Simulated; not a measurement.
Gas-phase reaction in SMILES: CN(C)C [N,N-dimethylmethanamine] → N(C)([CH2])C + H atom (the C-H bond breaks)

Wanted: bond dissociation energy (electronic), in kcal/mol. Conventions: non-relativistic; UHF or UKS for open shells; frozen cores in correlated levels; no spin-orbit coupling; LANL2DZ all-electron up to Ne; dispersion terms only where a functional's name holds one. CBS(X,Y): correlation extrapolated as X^-3; Hartree-Fock from the larger set. The bracket is a focal-point correction in the basis named. First-principles rows: single points at B3LYP-D3(BJ) geometries.

```
species     coefficient  E at B3LYP/LANL2DZ, Eh  E at wB97X-V/def2-TZVPD, Eh
----------  -----------  -------------------------------  ------------------------------------
CN(C)C               -1                       -174.44078                            -174.48369
[CH2]N(C)C           +1                       -173.79053                            -173.82744
H atom               +1                         -0.49891                              -0.50049
```

Coupled cluster is a level with limits of its own, used here on species with T1 under 0.025 (0.045 for open shells) and stable references: RI-MP2/CBS(cc-pVTZ,cc-pVQZ)+[CCSD(T)-MP2]/cc-pVDZ. Value to compare with, RI-MP2/CBS(cc-pVTZ,cc-pVQZ)+[CCSD(T)-MP2]/cc-pVDZ: 100.9 kcal/mol. 1 Eh = 627.5095 kcal/mol.

Q: Work the quantity out at each level, and compare with RI-MP2/CBS(cc-pVTZ,cc-pVQZ)+[CCSD(T)-MP2]/cc-pVDZ.

A: 
- B3LYP/LANL2DZ: the sum of coefficient times E is 0.15134 Eh, or 94.97 kcal/mol. Result: 95.0 kcal/mol. Its difference against RI-MP2/CBS(cc-pVTZ,cc-pVQZ)+[CCSD(T)-MP2]/cc-pVDZ is -5.9 kcal/mol.
- wB97X-V/def2-TZVPD: the sum of coefficient times E is 0.15576 Eh, or 97.74 kcal/mol. Result: 97.7 kcal/mol. Its difference against RI-MP2/CBS(cc-pVTZ,cc-pVQZ)+[CCSD(T)-MP2]/cc-pVDZ is -3.2 kcal/mol.
